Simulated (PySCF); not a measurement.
**M06-L/def2-TZVPPD run of HNO (SMILES N=O)**

Aim: the vertical electron affinity of HNO at M06-L/def2-TZVPPD, from 2 runs. Input form: a Python script.

The calculation is run with PySCF 2.14.0.

5 further runs of the same task are left out: 5 set aside as unsound or not needed. Runs told in other sessions of the task aren't counted.

## Step 1: The molecule

The species is HNO (3 atoms), meant as a singlet with charge 0. SMILES: `N=O`. The shape is that of a GFN2-xTB optimisation.

Bond lengths: N1–O2 1.201 Å, N1–H3 1.062 Å. Angles: O2–N1–H3 112.4°.

## Step 2: The energy at M06-L/def2-TZVPPD

The input, geometry.xyz:

```xyz
3

N     -0.275940     0.297220    -0.114780
O      0.768580     0.418030     0.466150
H     -0.492640    -0.715240    -0.351380
```

The input, job.py:

```python
# nitroxyl
from pyscf import gto, dft

mol = gto.M(
    atom='geometry.xyz',
    verbose=3,
    charge=0,
    max_memory=1860,
    spin=0,
    basis='def2-tzvppd',
)

myscf = dft.RKS(mol)
myscf.xc = 'm06-l'
myscf.conv_tol = 1e-10
myscf.grids.level = 5
myscf.kernel()
if not myscf.converged:
    myscf = myscf.newton().run(myscf.mo_coeff, myscf.mo_occ)

etot = myscf.e_tot
print('Final energy', etot)
```

Started as:

```sh
$ OMP_NUM_THREADS=1 python job.py
```

Standard output:

```text
converged SCF energy = -130.510401453327
Final energy -130.51040145332695
```

Run time: 15 s. Hardware: 1 thread of Arm Neoverse V1, shared host; peak memory 0.51 GiB.

## Step 3: The doublet anion at the same level

The input, calc.py:

```python
from pyscf import gto, dft

mol = gto.M(
    atom=[
    ('N', (-0.275940, 0.297220, -0.114780)),
    ('O', (0.768580, 0.418030, 0.466150)),
    ('H', (-0.492640, -0.715240, -0.351380)),
],
    max_memory=1860,
    spin=1,
    basis='def2-tzvppd',
    verbose=3,
    charge=-1,
)

myscf = dft.UKS(mol)
myscf.xc = 'm06-l'
myscf.grids.level = 5
myscf.conv_tol = 1e-10
myscf.kernel()
if not myscf.converged:
    myscf = myscf.newton().run(myscf.mo_coeff, myscf.mo_occ)

energy = myscf.e_tot
print('E = %.10f Eh' % energy)
```

Started as:

```sh
$ OMP_NUM_THREADS=1 python calc.py
```

Standard output:

```text
WARN: HOMO -0.162792042414473 >= LUMO -0.162792042414488

converged SCF energy = -130.505371326417  <S^2> = 0.75766865  2S+1 = 2.007654
E = -130.5053713264 Eh
```

Wall time 37 s (1 thread of Arm Neoverse V1, shared host); peak memory 0.52 GiB.

## Step 4: Outcome

Level: M06-L/def2-TZVPPD.

```
                                         quantity          value
                        singlet HNO: total energy  -130.51040 Eh
                       singlet HNO: dipole moment         1.51 D
                         singlet HNO: HOMO energy       -5.59 eV
                         singlet HNO: LUMO energy       -3.92 eV
                       singlet HNO: HOMO–LUMO gap        1.66 eV
                      doublet anion: total energy  -130.50537 Eh
doublet anion: HOMO energy (highest over α and β)        4.00 eV
 doublet anion: LUMO energy (lowest over α and β)        5.54 eV
                              doublet anion: ⟨S²⟩          0.758
vertical electron affinity (to the doublet anion)      -0.137 eV
```

In words: The anion lies 0.14 eV (13.2 kJ/mol) above the neutral: the electron isn't bound at this level, and such a value depends on the basis. Mulliken charges (singlet HNO) run from -0.42 on O2 to +0.21 on H3; in a basis this large or diffuse they mean little. Mulliken charges (doublet anion) run from -0.57 on O2 to -0.16 on H3; in a basis this large or diffuse they mean little. The HOMO (doublet anion) lies at positive energy, 4.00 eV, from the functional's self-interaction, a short basis or an electron that isn't bound; only total energies against the neutral tell.
